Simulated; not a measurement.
Input (RI-MP2/aug-cc-pVTZ): A basis named .json is the Basis Set Exchange file of that set.

Input:
```yaml
crystal:
  periodic: [false, false, false]
  atoms:
    - {symbol: C, position_ang: [-0.00000000, -0.00000000, -0.52559507]}
    - {symbol: N, position_ang: [0.00000000, 0.00000000, 0.68179640]}
    - {symbol: H, position_ang: [-0.00000000, -0.00000000, -1.61900441]}
basis:
  gaussian:
    orbitals: aug-cc-pVTZ
    fitting: {mean_field: def2-universal-jkfit, correlation: aug-cc-pVTZ-RIFIT.json}
total_charge: 1
magnetization: {spin_polarized: true, initial_magnetization: 1}
correlation: {method: mp2, electrons: outside_noble_gas}
```

End of the output:

```
integrals: 0.03 GiB planned
170 factors; integrals over basis functions are off by at most 9.1e-1 eV
258 factors; integrals over basis functions are off by at most 6.8e-1 eV
mean field: 0.15 GiB planned
mean field evaluation 1: about -2514.0583 eV, gradient 2.2e1 eV
mean field evaluation 2: about -2515.4518 eV, gradient 1.4e1 eV
mean field evaluation 4: about -2516.2117 eV, gradient 5.6e-1 eV
mean field evaluation 8: about -2516.2226 eV, gradient 2.7e-4 eV
mean field evaluation 16: about -2515.5433 eV, gradient 9.5e0 eV
mean field evaluation 32: about -2515.9571 eV, gradient 1.7e0 eV
mean field -2516.22264676 eV, -92.4694767115 hartree, gradient 2.5e-6 eV, S^2 0.792621; 9 other end points of the search recorded, 0 dependent functions left out
2 core orbitals not correlated
reference -2516.22264676 eV, -92.4694767115 hartree; 5, 4 occupied and 108, 109 virtual orbitals, 258 factors
second order -7.54064855 eV of doubles, -0.00000000 eV of singles
Total energy: -2523.76329531 eV, -92.7465904346 hartree
```
